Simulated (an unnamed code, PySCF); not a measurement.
System: BeHCl, charge 0, multiplicity 1. SMILES: [BeH][Cl]
Coordinates optimised at B3LYP-D3(BJ)/def2-TZVP (unnamed code):
```xyz
3

Be     0.0000     0.0000    -1.3353
H      0.0000     0.0000    -2.6579
Cl     0.0000     0.0000     0.4705
```

Wanted: enthalpy of formation at 298 K, in kcal/mol. Set-up: spin-orbit terms left out; UHF or UKS for open shells; non-relativistic; no dispersion term unless named. First-principles rows: single points at B3LYP-D3(BJ) geometries (unnamed code), with unscaled harmonic terms from B3LYP/6-31G* at its own minima, enthalpies of formation by atomisation with measured atoms.

```
species            coefficient  E at BP86/def2-SVP (PySCF), Eh  E at PBE/def2-TZVPD (unnamed code), Eh  H(298 K) - E, kcal/mol
-----------------  -----------  ------------------------------  --------------------------------  ----------------------
[BeH][Cl] (BeHCl)           +1                      -475.47438                        -475.38854                    8.22
Be atom                     -1                       -14.64148                         -14.62825                       -
Cl atom                     -1                      -460.03080                        -459.95933                       -
H atom                      -1                        -0.49913                          -0.49962                       -
```

The atoms take no thermal term, since their enthalpies of formation at 0 K are used: the result is the sum of coefficient times E, plus the molecule's thermal term, plus number times (enthalpy of formation minus H(298) - H(0)) over the atoms. Measured values of the atoms (G2/97 table in ASE), kcal/mol:

```csv
atom,number,enthalpy of formation of the gas at 0 K,H(298) - H(0) of the element's standard state
Be,1,76.48,0.46
Cl,1,28.59,1.10
H,1,51.63,1.01
```

 1 Eh = 627.5095 kcal/mol.

**Question.** Compute it at each level from the table.

**Answer.** 
- BP86/def2-SVP: the sum of coefficient times E is -0.30297 Eh, or -190.12 kcal/mol; the thermal terms add 8.22; the atoms' measured terms add 154.13. Result: -27.8 kcal/mol.
- PBE/def2-TZVPD: the sum of coefficient times E is -0.30134 Eh, or -189.09 kcal/mol; the thermal terms add 8.22; the atoms' measured terms add 154.13. Result: -26.7 kcal/mol.
